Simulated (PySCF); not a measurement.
A species of formula C3H3NO has this rotational fingerprint, computed with PySCF 2.14.0, PBE0-D3(BJ)/def2-SVP geometry optimisation, gas phase:

```
Rotational constants : A = 9924, B = 9737, C = 4915 MHz
Dipole components    : |μa| = 2.40 D, |μb| = 1.62 D, |μc| = 0.00 D
Inertial defect      : 0.00 u·Å²
κ                    : 0.93
```

Question: Which structure is it? (One computed conformer of each.)
A. `c1cnoc1`
B. `[N:1]#[C:2][CH2:3][CH:4]=[O:5]` with C2–C3–C4–O5 -161°
C. acetyl cyanide, `CC(C#N)=O`
D. `[CH2:1]=[CH:2][N:3]=[C:4]=[O:5]` with C1–C2–N3–C4 0°
E. propiolamide (`C#CC(N)=O`)

Answer: A. It is c1cnoc1, a near-oblate asymmetric top, point group Cs. The candidates at the same level (rigid rotor, commonest isotopes):

```csv
SMILES,A (MHz),B (MHz),C (MHz),μa (D),μb (D),μc (D),Δ (u·Å²),point group,rotor
C=CN=C=O,25240,2817,2534,2.15,0.09,0.00,0.00,Cs,near-prolate asymmetric top
CC(=O)C#N,10254,4154,3012,2.34,2.43,0.00,-3.16,Cs,asymmetric top
C#CC(N)=O,11459,4118,3029,0.93,3.77,0.00,0.00,Cs,asymmetric top
c1cnoc1,9924,9737,4915,2.40,1.62,0.00,0.00,Cs,near-oblate asymmetric top
N#CCC=O,29047,2537,2388,1.13,1.26,0.73,-4.92,C1,near-prolate asymmetric top
```

`CC(=O)C#N` has B 57 % too low; `C#CC(N)=O` has B 58 % too low; `N#CCC=O` has A 193 % too high; `C=CN=C=O` has A 154 % too high. In the right answer the mirror of this Cs structure is the ab plane, so μc vanishes by symmetry. No structure here is proved a minimum.

Cost: 5 timed runs behind this (PBE0-D3(BJ)/def2-SVP geometry optimisation; inputs of 8 atoms) took 7.1 to 29 s of wall time each (median 20 s), on one thread of various AMD EPYC, Arm Neoverse and Intel Xeon processors. The hosts were shared, so the times are rough.
